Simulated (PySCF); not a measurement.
Run record: geometry optimisation, `C#CCN` (propargylamine).

Method: PBE0-D3(BJ)/def2-TZVP geometry optimisation, gas phase (PySCF 2.14.0). Start geometry: GFN2-xTB. The input is one job of a driver script: a line of settings, then coordinates in Å.

Input:
```
{"job": {"xc": "PBE0", "basis": "def2-TZVP", "d3": "d3bj", "grid": 2, "kind": "geom"}, "charge": 0, "multiplicity": 1}
C      1.971868    -0.295381    -0.304620
C      0.837318    -0.408095     0.061329
C     -0.570470    -0.417218     0.438145
N     -1.318629     0.741503    -0.035386
H      2.976145    -0.238500    -0.603611
H     -0.651070    -0.449326     1.530425
H     -1.045834    -1.316659     0.031140
H     -1.275422     0.794751    -1.048149
H     -0.910345     1.594918     0.332787
```

Problem. Give the output.

Solution. 
```
step   0  E = -171.85733777  max force = 0.011439
step   1  E = -171.85794331  max force = 0.001860
step   2  E = -171.85796113  max force = 0.000859
step   3  E = -171.85797240  max force = 0.001075
step   4  E = -171.85797757  max force = 0.000415
optimisation converged
```

Energies in Eh; «max force» is the largest Cartesian gradient component in Eh/bohr.

Problem. Give the first gradient maximum in eV/Å.

Solution. With 1 Eh/bohr = 51.422 eV/Å, 0.588 eV/Å.

Problem. How much energy does the optimisation release, in eV?

Solution. E(step 0) − E(last step) = 0.000640 Eh, which is 0.017 eV.

Summary of the converged run: final energy -171.85798 Eh after 4 steps; dipole 0.76 D.

Problem. Give the final coordinates.

Solution. 0.038 Å rms from the input after alignment:
```
atom  x, y, z in Å
C1     1.9816   -0.3178   -0.3784
C2     0.8309   -0.3939   -0.0417
C3    -0.5762   -0.4393    0.3544
N4    -1.3291    0.7862    0.1290
H5     3.0013   -0.2549   -0.6758
H6    -0.6393   -0.6959    1.4156
H7    -1.0704   -1.2549   -0.1820
H8    -1.2899    1.0332   -0.8526
H9    -0.8937    1.5507    0.6315
```

On one thread of an AMD EPYC 9R14, shared host with 192 logical CPUs at a one-minute load of 97, this took 20 s wall and 0.63 GiB of memory at its peak.
Labels such as C1 count atoms from 1, the log's own numbers from 0.
